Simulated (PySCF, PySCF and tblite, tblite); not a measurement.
# C2H6S: conformers and averaged spectra, part 2 of 3

PySCF and tblite. Atoms count from 0.

## 11. Single-point energy, conformer 1: BLYP/def2-TZVP

What the job is given:

```
{"job": {"xc": "BLYP", "basis": "def2-TZVP", "kind": "sp"}, "charge": 0, "multiplicity": 1}
C     -0.868433     0.399857    -0.271116
C      0.205185    -0.550005     0.221687
S      1.717107    -0.566258    -0.793308
H     -1.144303     0.176793    -1.312378
H     -1.773370     0.323360     0.353478
H     -0.523408     1.445080    -0.232981
H      0.475095    -0.346443     1.269525
H     -0.148047    -1.592625     0.186585
H      2.073735     0.716234    -0.561377
```

Output:

```text
coarse grid: 7520 points
cycle   1  E = -477.9530572577  dE =  6.394e-03  |g| = 4.368e-01  |ddm| = 2.030e+00
cycle   2  E = -477.8727486794  dE =  8.031e-02  |g| = 6.955e-01  |ddm| = 1.070e+00
cycle   3  E = -478.0042106765  dE = -1.315e-01  |g| = 8.957e-02  |ddm| = 6.600e-01
cycle   4  E = -478.0060869252  dE = -1.876e-03  |g| = 4.564e-02  |ddm| = 1.347e-01
cycle   5  E = -478.0065664068  dE = -4.795e-04  |g| = 8.217e-03  |ddm| = 3.822e-02
cycle   6  E = -478.0065814039  dE = -1.500e-05  |g| = 2.626e-03  |ddm| = 8.199e-03
cycle   7  E = -478.0065829089  dE = -1.505e-06  |g| = 5.566e-04  |ddm| = 2.400e-03
final grid: 66400 points
cycle   8  E = -477.9999656287  dE = -3.720e-05  |g| = 6.906e-03  |ddm| = 3.498e-02
cycle   9  E = -477.9999397762  dE =  2.585e-05  |g| = 1.199e-02  |ddm| = 1.180e-02
cycle  10  E = -477.9999761320  dE = -3.636e-05  |g| = 1.125e-03  |ddm| = 8.596e-03
cycle  11  E = -477.9999764748  dE = -3.429e-07  |g| = 3.980e-04  |ddm| = 1.347e-03
cycle  12  E = -477.9999765109  dE = -3.611e-08  |g| = 7.101e-05  |ddm| = 2.760e-04
cycle  13  E = -477.9999765122  dE = -1.275e-09  |g| = 1.999e-05  |ddm| = 8.776e-05
cycle  14  E = -477.9999765123  dE = -8.367e-11  |g| = 4.192e-06  |ddm| = 2.243e-05
converged SCF energy = -477.9999765123
```

Run time: 5.4 s. Hardware: 1 thread of Arm Neoverse V2, shared host; peak memory 0.46 GiB.

In short: HOMO -5.37 eV, LUMO -0.40 eV; dipole 1.56 D.

**Single-point energy, conformer 2: BLYP/def2-TZVP**

What the job is given:

```
{"job": {"xc": "BLYP", "basis": "def2-TZVP", "kind": "sp"}, "charge": 0, "multiplicity": 1}
C     -1.006804    -0.438870    -0.108909
C      0.199269     0.401906     0.264060
S      1.699203    -0.636889     0.206339
H     -1.922134     0.172118    -0.088572
H     -0.901261    -0.858967    -1.120973
H     -1.140110    -1.276276     0.593229
H      0.313720     1.244127    -0.435499
H      0.082604     0.814519     1.277817
H      2.570804     0.311757     0.610961
```

Output:

```text
coarse grid: 7520 points
cycle   1  E = -477.9522728225  dE =  5.504e-03  |g| = 4.341e-01  |ddm| = 2.043e+00
cycle   2  E = -477.8699535911  dE =  8.232e-02  |g| = 6.999e-01  |ddm| = 1.004e+00
cycle   3  E = -478.0027784876  dE = -1.328e-01  |g| = 8.791e-02  |ddm| = 6.155e-01
cycle   4  E = -478.0045887246  dE = -1.810e-03  |g| = 4.405e-02  |ddm| = 1.247e-01
cycle   5  E = -478.0050431251  dE = -4.544e-04  |g| = 9.963e-03  |ddm| = 3.726e-02
cycle   6  E = -478.0050661077  dE = -2.298e-05  |g| = 2.557e-03  |ddm| = 9.051e-03
cycle   7  E = -478.0050677498  dE = -1.642e-06  |g| = 3.217e-04  |ddm| = 2.335e-03
final grid: 66400 points
cycle   8  E = -477.9990309782  dE = -3.405e-05  |g| = 7.031e-03  |ddm| = 3.176e-02
cycle   9  E = -477.9990078666  dE =  2.311e-05  |g| = 1.167e-02  |ddm| = 1.138e-02
cycle  10  E = -477.9990416773  dE = -3.381e-05  |g| = 1.318e-03  |ddm| = 8.199e-03
cycle  11  E = -477.9990421848  dE = -5.076e-07  |g| = 3.780e-04  |ddm| = 1.495e-03
cycle  12  E = -477.9990422172  dE = -3.233e-08  |g| = 8.502e-05  |ddm| = 2.554e-04
cycle  13  E = -477.9990422190  dE = -1.832e-09  |g| = 1.979e-05  |ddm| = 9.092e-05
cycle  14  E = -477.9990422191  dE = -9.504e-11  |g| = 5.904e-06  |ddm| = 2.359e-05
converged SCF energy = -477.9990422191
```

Run time: 5.3 s. Hardware: 1 thread of Arm Neoverse V2, shared host; peak memory 0.46 GiB.

In short: HOMO -5.32 eV, LUMO -0.44 eV; dipole 1.58 D.

## 12. Boltzmann average: properties at PBE0/pcSseg-1

What the job is given:

```
{"job": {"study": "conf", "smiles": "CCS", "search": {"seed": 7615, "n_embed": 90, "ff_keep": 14, "window": 4.0, "nmax": 5, "temps": [180, 230, 298.15, 330, 400], "t_ref": 298.15, "order": 0.0005, "geom": true}, "level": {"nmr": {"xc": "PBE0", "basis": "pcSseg-1"}, "sp": {"xc": "BLYP", "basis": "def2-TZVP"}}, "kind": "conf"}, "charge": 0, "multiplicity": 1}
C     -0.868433     0.399857    -0.271116
C      0.205185    -0.550005     0.221687
S      1.717107    -0.566258    -0.793308
H     -1.144303     0.176793    -1.312378
H     -1.773370     0.323360     0.353478
H     -0.523408     1.445080    -0.232981
H      0.475095    -0.346443     1.269525
H     -0.148047    -1.592625     0.186585
H      2.073735     0.716234    -0.561377
```

Output:

```text
conformer  sym    E(xTB)   E(DFT)   G(298.15 K)  weight  dipole/D
    1     C1      0.000    0.000    0.000   0.7893    1.560
    2     Cs      1.349    0.647    0.782   0.2107    1.577

mean shielding (ppm) by class
class atoms           180 K      230 K   298.15 K      330 K      400 K
  0 C  0            162.421    162.719     163.02     163.13     163.32
  1 C  1            159.135    159.179    159.222    159.238    159.266
  2 S  2            568.138    569.666    571.214    571.776    572.754
  3 H  3,4,5         30.048      30.05     30.052     30.053     30.054
  4 H  6,7           28.972     28.961     28.951     28.947      28.94
  5 H  8             29.804     29.789     29.774     29.768     29.758
```

Wall time 14 s (1 thread of Arm Neoverse V2, shared host). This counts the runs that the step sums up.

Against the first level, at 298 K (shifts, ppm; largest changes first):

```
     atoms  PBE0/pcSseg-1  PBE0/pcSseg-1  change
        S2            -76            -76      +1
        C0           21.2           21.4    +0.2
        C1           25.2           25.2    +0.0
        H8           1.50           1.49   -0.01
    H6, H7           2.32           2.32   -0.01
H3, H4, H5           1.21           1.21   +0.00
```

Weights: from PBE0/def2-TZVP energies 1: 77 %, 2: 23 %; from BLYP/def2-TZVP energies 1: 79 %, 2: 21 % (with a dispersion term where the level has one and the same thermal terms, so they don't follow from the SCF energies alone). Times: 14 s and 14 s.

## 13. Single-point energy, conformer 1: TPSS/def2-TZVP

What the job is given:

```
{"job": {"xc": "TPSS", "basis": "def2-TZVP", "kind": "sp"}, "charge": 0, "multiplicity": 1}
C     -0.868433     0.399857    -0.271116
C      0.205185    -0.550005     0.221687
S      1.717107    -0.566258    -0.793308
H     -1.144303     0.176793    -1.312378
H     -1.773370     0.323360     0.353478
H     -0.523408     1.445080    -0.232981
H      0.475095    -0.346443     1.269525
H     -0.148047    -1.592625     0.186585
H      2.073735     0.716234    -0.561377
```

Output:

```text
coarse grid: 31512 points
cycle   1  E = -478.0573580280  dE = -2.041e-02  |g| = 3.675e-01  |ddm| = 2.027e+00
cycle   2  E = -478.0236560974  dE =  3.370e-02  |g| = 5.104e-01  |ddm| = 8.392e-01
cycle   3  E = -478.0941491608  dE = -7.049e-02  |g| = 7.126e-02  |ddm| = 4.703e-01
cycle   4  E = -478.0952584985  dE = -1.109e-03  |g| = 3.969e-02  |ddm| = 1.067e-01
cycle   5  E = -478.0956445262  dE = -3.860e-04  |g| = 6.455e-03  |ddm| = 3.353e-02
cycle   6  E = -478.0956534373  dE = -8.911e-06  |g| = 2.395e-03  |ddm| = 6.441e-03
final grid: 66400 points
cycle   7  E = -478.0956433787  dE =  1.045e-06  |g| = 3.141e-03  |ddm| = 4.797e-03
cycle   8  E = -478.0956405933  dE =  2.785e-06  |g| = 4.578e-03  |ddm| = 5.239e-03
cycle   9  E = -478.0956457917  dE = -5.198e-06  |g| = 4.425e-04  |ddm| = 3.076e-03
cycle  10  E = -478.0956458464  dE = -5.471e-08  |g| = 7.374e-05  |ddm| = 4.709e-04
cycle  11  E = -478.0956458478  dE = -1.392e-09  |g| = 7.352e-06  |ddm| = 5.097e-05
cycle  12  E = -478.0956458478  dE = -1.455e-11  |g| = 2.248e-06  |ddm| = 1.093e-05
converged SCF energy = -478.0956458478
```

Run time: 8.2 s. Hardware: 1 thread of Arm Neoverse V2, shared host; peak memory 0.46 GiB.

In short: HOMO -5.62 eV, LUMO -0.24 eV; dipole 1.64 D.

**Single-point energy, conformer 2: TPSS/def2-TZVP**

What the job is given:

```
{"job": {"xc": "TPSS", "basis": "def2-TZVP", "kind": "sp"}, "charge": 0, "multiplicity": 1}
C     -1.006804    -0.438870    -0.108909
C      0.199269     0.401906     0.264060
S      1.699203    -0.636889     0.206339
H     -1.922134     0.172118    -0.088572
H     -0.901261    -0.858967    -1.120973
H     -1.140110    -1.276276     0.593229
H      0.313720     1.244127    -0.435499
H      0.082604     0.814519     1.277817
H      2.570804     0.311757     0.610961
```

Output:

```text
coarse grid: 31512 points
cycle   1  E = -478.0570523087  dE = -2.092e-02  |g| = 3.649e-01  |ddm| = 2.031e+00
cycle   2  E = -478.0213952913  dE =  3.566e-02  |g| = 5.154e-01  |ddm| = 7.966e-01
cycle   3  E = -478.0932882523  dE = -7.189e-02  |g| = 7.046e-02  |ddm| = 4.446e-01
cycle   4  E = -478.0943841983  dE = -1.096e-03  |g| = 3.763e-02  |ddm| = 9.894e-02
cycle   5  E = -478.0947340609  dE = -3.499e-04  |g| = 8.069e-03  |ddm| = 3.286e-02
cycle   6  E = -478.0947488468  dE = -1.479e-05  |g| = 2.455e-03  |ddm| = 7.362e-03
cycle   7  E = -478.0947503790  dE = -1.532e-06  |g| = 2.821e-04  |ddm| = 2.162e-03
final grid: 66400 points
cycle   8  E = -478.0947757003  dE = -5.317e-08  |g| = 2.967e-04  |ddm| = 2.415e-03
cycle   9  E = -478.0947756939  dE =  6.412e-09  |g| = 3.255e-04  |ddm| = 6.473e-04
cycle  10  E = -478.0947757280  dE = -3.415e-08  |g| = 3.493e-05  |ddm| = 3.552e-04
cycle  11  E = -478.0947757283  dE = -3.147e-10  |g| = 6.505e-06  |ddm| = 3.886e-05
converged SCF energy = -478.0947757283
```

Run time: 7.2 s. Hardware: 1 thread of Arm Neoverse V2, shared host; peak memory 0.46 GiB.

This run: HOMO -5.58 eV, LUMO -0.29 eV; dipole 1.65 D.

## 14. The ensemble: properties at PBE0/pcSseg-1

What the job is given:

```
{"job": {"study": "conf", "smiles": "CCS", "search": {"seed": 7615, "n_embed": 90, "ff_keep": 14, "window": 4.0, "nmax": 5, "temps": [180, 230, 298.15, 330, 400], "t_ref": 298.15, "order": 0.0005, "geom": true}, "level": {"nmr": {"xc": "PBE0", "basis": "pcSseg-1"}, "sp": {"xc": "TPSS", "basis": "def2-TZVP"}}, "kind": "conf"}, "charge": 0, "multiplicity": 1}
C     -0.868433     0.399857    -0.271116
C      0.205185    -0.550005     0.221687
S      1.717107    -0.566258    -0.793308
H     -1.144303     0.176793    -1.312378
H     -1.773370     0.323360     0.353478
H     -0.523408     1.445080    -0.232981
H      0.475095    -0.346443     1.269525
H     -0.148047    -1.592625     0.186585
H      2.073735     0.716234    -0.561377
```

Output:

```text
conformer  sym    E(xTB)   E(DFT)   G(298.15 K)  weight  dipole/D
    1     C1      0.000    0.000    0.000   0.7745    1.644
    2     Cs      1.349    0.596    0.731   0.2255    1.646

mean shielding (ppm) by class
class atoms           180 K      230 K   298.15 K      330 K      400 K
  0 C  0            162.539    162.834    163.125    163.229    163.408
  1 C  1            159.153    159.195    159.238    159.253    159.279
  2 S  2            568.745    570.259    571.752    572.285    573.205
  3 H  3,4,5         30.049     30.051     30.053     30.053     30.055
  4 H  6,7           28.967     28.957     28.947     28.944     28.937
  5 H  8             29.798     29.783     29.768     29.763     29.754
```

It took 15 s on 1 thread of Arm Neoverse V2, shared host. This counts the runs that the step sums up.

Against the first level, at 298 K (shifts, ppm; largest changes first):

```
     atoms  PBE0/pcSseg-1  PBE0/pcSseg-1  change
        S2            -76            -76      +0
        C0           21.2           21.3    +0.1
        C1           25.2           25.2    +0.0
        H8           1.50           1.50   -0.00
    H6, H7           2.32           2.32   -0.00
H3, H4, H5           1.21           1.21   +0.00
```

Weights: from PBE0/def2-TZVP energies 1: 77 %, 2: 23 %; from TPSS/def2-TZVP energies 1: 77 %, 2: 23 % (with a dispersion term where the level has one and the same thermal terms, so they don't follow from the SCF energies alone). Times: 14 s and 15 s.

## 15. Single-point energy, conformer 1: HSE06/def2-TZVP

What the job is given:

```
{"job": {"xc": "HSE06", "basis": "def2-TZVP", "kind": "sp"}, "charge": 0, "multiplicity": 1}
C     -0.868433     0.399857    -0.271116
C      0.205185    -0.550005     0.221687
S      1.717107    -0.566258    -0.793308
H     -1.144303     0.176793    -1.312378
H     -1.773370     0.323360     0.353478
H     -0.523408     1.445080    -0.232981
H      0.475095    -0.346443     1.269525
H     -0.148047    -1.592625     0.186585
H      2.073735     0.716234    -0.561377
```

Output:

```text
coarse grid: 7520 points
cycle   1  E = -477.8173793951  dE =  3.063e-02  |g| = 2.954e-01  |ddm| = 1.988e+00
cycle   2  E = -477.8119095471  dE =  5.470e-03  |g| = 3.373e-01  |ddm| = 5.813e-01
cycle   3  E = -477.8421508467  dE = -3.024e-02  |g| = 4.132e-02  |ddm| = 2.962e-01
cycle   4  E = -477.8424703248  dE = -3.195e-04  |g| = 2.533e-02  |ddm| = 5.883e-02
cycle   5  E = -477.8426282266  dE = -1.579e-04  |g| = 3.366e-03  |ddm| = 2.105e-02
cycle   6  E = -477.8426304152  dE = -2.189e-06  |g| = 1.302e-03  |ddm| = 2.996e-03
final grid: 66400 points
cycle   7  E = -477.8392004158  dE = -3.978e-05  |g| = 6.741e-03  |ddm| = 3.003e-02
cycle   8  E = -477.8391962297  dE =  4.186e-06  |g| = 6.719e-03  |ddm| = 7.529e-03
cycle   9  E = -477.8392060500  dE = -9.820e-06  |g| = 1.343e-03  |ddm| = 5.407e-03
cycle  10  E = -477.8392065158  dE = -4.658e-07  |g| = 3.026e-04  |ddm| = 1.047e-03
cycle  11  E = -477.8392065387  dE = -2.293e-08  |g| = 3.598e-05  |ddm| = 2.228e-04
cycle  12  E = -477.8392065390  dE = -2.782e-10  |g| = 1.268e-05  |ddm| = 4.081e-05
converged SCF energy = -477.8392065390
```

It took 5.7 s on 1 thread of Arm Neoverse V2, shared host; peak memory 0.56 GiB.

Key values: HOMO -6.36 eV, LUMO 0.09 eV; dipole 1.66 D.

**Single-point energy, conformer 2: HSE06/def2-TZVP**

What the job is given:

```
{"job": {"xc": "HSE06", "basis": "def2-TZVP", "kind": "sp"}, "charge": 0, "multiplicity": 1}
C     -1.006804    -0.438870    -0.108909
C      0.199269     0.401906     0.264060
S      1.699203    -0.636889     0.206339
H     -1.922134     0.172118    -0.088572
H     -0.901261    -0.858967    -1.120973
H     -1.140110    -1.276276     0.593229
H      0.313720     1.244127    -0.435499
H      0.082604     0.814519     1.277817
H      2.570804     0.311757     0.610961
```

Output:

```text
coarse grid: 7520 points
cycle   1  E = -477.8161431621  dE =  3.037e-02  |g| = 2.951e-01  |ddm| = 1.995e+00
cycle   2  E = -477.8082523200  dE =  7.891e-03  |g| = 3.492e-01  |ddm| = 5.969e-01
cycle   3  E = -477.8408453220  dE = -3.259e-02  |g| = 4.093e-02  |ddm| = 3.036e-01
cycle   4  E = -477.8411693659  dE = -3.240e-04  |g| = 2.323e-02  |ddm| = 5.624e-02
cycle   5  E = -477.8413036831  dE = -1.343e-04  |g| = 4.347e-03  |ddm| = 2.086e-02
cycle   6  E = -477.8413075166  dE = -3.833e-06  |g| = 1.391e-03  |ddm| = 3.730e-03
final grid: 66400 points
cycle   7  E = -477.8383397259  dE = -3.812e-05  |g| = 6.316e-03  |ddm| = 2.888e-02
cycle   8  E = -477.8383369347  dE =  2.791e-06  |g| = 5.901e-03  |ddm| = 6.376e-03
cycle   9  E = -477.8383443435  dE = -7.409e-06  |g| = 1.318e-03  |ddm| = 4.594e-03
cycle  10  E = -477.8383447547  dE = -4.112e-07  |g| = 2.920e-04  |ddm| = 1.054e-03
cycle  11  E = -477.8383447764  dE = -2.162e-08  |g| = 3.486e-05  |ddm| = 2.089e-04
cycle  12  E = -477.8383447766  dE = -2.437e-10  |g| = 1.170e-05  |ddm| = 2.764e-05
converged SCF energy = -477.8383447766
```

It took 5.8 s on 1 thread of Arm Neoverse V2, shared host; peak memory 0.55 GiB.

In short: HOMO -6.32 eV, LUMO 0.05 eV; dipole 1.66 D.

## 16. Boltzmann average: properties at PBE0/pcSseg-1

What the job is given:

```
{"job": {"study": "conf", "smiles": "CCS", "search": {"seed": 7615, "n_embed": 90, "ff_keep": 14, "window": 4.0, "nmax": 5, "temps": [180, 230, 298.15, 330, 400], "t_ref": 298.15, "order": 0.0005, "geom": true}, "level": {"nmr": {"xc": "PBE0", "basis": "pcSseg-1"}, "sp": {"xc": "HSE06", "basis": "def2-TZVP"}}, "kind": "conf"}, "charge": 0, "multiplicity": 1}
C     -0.868433     0.399857    -0.271116
C      0.205185    -0.550005     0.221687
S      1.717107    -0.566258    -0.793308
H     -1.144303     0.176793    -1.312378
H     -1.773370     0.323360     0.353478
H     -0.523408     1.445080    -0.232981
H      0.475095    -0.346443     1.269525
H     -0.148047    -1.592625     0.186585
H      2.073735     0.716234    -0.561377
```

Output:

```text
conformer  sym    E(xTB)   E(DFT)   G(298.15 K)  weight  dipole/D
    1     C1      0.000    0.000    0.000   0.7656    1.661
    2     Cs      1.349    0.566    0.701   0.2344    1.661

mean shielding (ppm) by class
class atoms           180 K      230 K   298.15 K      330 K      400 K
  0 C  0            162.613    162.904    163.187    163.288     163.46
  1 C  1            159.163    159.206    159.247    159.261    159.286
  2 S  2            569.124     570.62    572.073    572.588    573.471
  3 H  3,4,5         30.049     30.051     30.053     30.054     30.055
  4 H  6,7           28.965     28.955     28.945     28.941     28.935
  5 H  8             29.794     29.779     29.765      29.76     29.751
```

It took 12 s on 1 thread of Arm Neoverse V2, shared host. This counts the runs that the step sums up.

Against the first level, at 298 K (shifts, ppm; largest changes first):

```
     atoms  PBE0/pcSseg-1  PBE0/pcSseg-1  change
        S2            -76            -76      -0
        C0           21.2           21.2    -0.0
        C1           25.2           25.2    -0.0
H3, H4, H5           1.21           1.21   +0.00
    H6, H7           2.32           2.32   +0.00
        H8           1.50           1.50   +0.00
```

Weights: from PBE0/def2-TZVP energies 1: 77 %, 2: 23 %; from HSE06/def2-TZVP energies 1: 77 %, 2: 23 % (with a dispersion term where the level has one and the same thermal terms, so they don't follow from the SCF energies alone). Times: 14 s and 12 s.

## 17. Single-point energy, conformer 1: PBE/def2-TZVP

What the job is given:

```
{"job": {"xc": "PBE", "basis": "def2-TZVP", "kind": "sp"}, "charge": 0, "multiplicity": 1}
C     -0.868433     0.399857    -0.271116
C      0.205185    -0.550005     0.221687
S      1.717107    -0.566258    -0.793308
H     -1.144303     0.176793    -1.312378
H     -1.773370     0.323360     0.353478
H     -0.523408     1.445080    -0.232981
H      0.475095    -0.346443     1.269525
H     -0.148047    -1.592625     0.186585
H      2.073735     0.716234    -0.561377
```

Output:

```text
coarse grid: 7520 points
cycle   1  E = -477.7228635490  dE =  5.930e-03  |g| = 4.159e-01  |ddm| = 2.021e+00
cycle   2  E = -477.6549975990  dE =  6.787e-02  |g| = 6.503e-01  |ddm| = 9.782e-01
cycle   3  E = -477.7695077454  dE = -1.145e-01  |g| = 8.475e-02  |ddm| = 5.860e-01
cycle   4  E = -477.7711959779  dE = -1.688e-03  |g| = 4.302e-02  |ddm| = 1.267e-01
cycle   5  E = -477.7716260005  dE = -4.300e-04  |g| = 7.363e-03  |ddm| = 3.535e-02
cycle   6  E = -477.7716380689  dE = -1.207e-05  |g| = 2.346e-03  |ddm| = 7.346e-03
cycle   7  E = -477.7716392836  dE = -1.215e-06  |g| = 4.902e-04  |ddm| = 2.143e-03
final grid: 66400 points
cycle   8  E = -477.7659118366  dE = -3.217e-05  |g| = 1.242e-02  |ddm| = 3.953e-02
cycle   9  E = -477.7658316214  dE =  8.022e-05  |g| = 2.121e-02  |ddm| = 2.258e-02
cycle  10  E = -477.7659439584  dE = -1.123e-04  |g| = 2.063e-03  |ddm| = 1.619e-02
cycle  11  E = -477.7659450667  dE = -1.108e-06  |g| = 5.558e-04  |ddm| = 1.895e-03
cycle  12  E = -477.7659451469  dE = -8.012e-08  |g| = 9.019e-05  |ddm| = 4.677e-04
cycle  13  E = -477.7659451488  dE = -1.957e-09  |g| = 2.189e-05  |ddm| = 1.026e-04
cycle  14  E = -477.7659451489  dE = -1.198e-10  |g| = 6.102e-06  |ddm| = 3.109e-05
converged SCF energy = -477.7659451489
```

It took 5.3 s on 1 thread of Arm Neoverse V2, shared host; peak memory 0.46 GiB.

Key values: HOMO -5.51 eV, LUMO -0.45 eV; dipole 1.61 D.

**Single-point energy, conformer 2: PBE/def2-TZVP**

What the job is given:

```
{"job": {"xc": "PBE", "basis": "def2-TZVP", "kind": "sp"}, "charge": 0, "multiplicity": 1}
C     -1.006804    -0.438870    -0.108909
C      0.199269     0.401906     0.264060
S      1.699203    -0.636889     0.206339
H     -1.922134     0.172118    -0.088572
H     -0.901261    -0.858967    -1.120973
H     -1.140110    -1.276276     0.593229
H      0.313720     1.244127    -0.435499
H      0.082604     0.814519     1.277817
H      2.570804     0.311757     0.610961
```

Output:

```text
coarse grid: 7520 points
cycle   1  E = -477.7219359882  dE =  5.262e-03  |g| = 4.132e-01  |ddm| = 2.029e+00
cycle   2  E = -477.6516763114  dE =  7.026e-02  |g| = 6.559e-01  |ddm| = 9.290e-01
cycle   3  E = -477.7680158681  dE = -1.163e-01  |g| = 8.315e-02  |ddm| = 5.560e-01
cycle   4  E = -477.7696378888  dE = -1.622e-03  |g| = 4.160e-02  |ddm| = 1.178e-01
cycle   5  E = -477.7700475594  dE = -4.097e-04  |g| = 8.985e-03  |ddm| = 3.505e-02
cycle   6  E = -477.7700663727  dE = -1.881e-05  |g| = 2.231e-03  |ddm| = 8.029e-03
cycle   7  E = -477.7700676321  dE = -1.259e-06  |g| = 2.878e-04  |ddm| = 2.023e-03
final grid: 66400 points
cycle   8  E = -477.7649141992  dE = -2.998e-05  |g| = 1.236e-02  |ddm| = 3.827e-02
cycle   9  E = -477.7648429020  dE =  7.130e-05  |g| = 2.040e-02  |ddm| = 2.194e-02
cycle  10  E = -477.7649453251  dE = -1.024e-04  |g| = 2.321e-03  |ddm| = 1.576e-02
cycle  11  E = -477.7649468072  dE = -1.482e-06  |g| = 5.427e-04  |ddm| = 2.205e-03
cycle  12  E = -477.7649468843  dE = -7.708e-08  |g| = 8.000e-05  |ddm| = 5.065e-04
cycle  13  E = -477.7649468858  dE = -1.548e-09  |g| = 2.241e-05  |ddm| = 8.686e-05
cycle  14  E = -477.7649468859  dE = -1.170e-10  |g| = 8.422e-06  |ddm| = 2.660e-05
converged SCF energy = -477.7649468859
```

Run time: 5.3 s. Hardware: 1 thread of Arm Neoverse V2, shared host; peak memory 0.46 GiB.

This run: HOMO -5.46 eV, LUMO -0.49 eV; dipole 1.62 D.

(Part 2 of 3 ends here.)
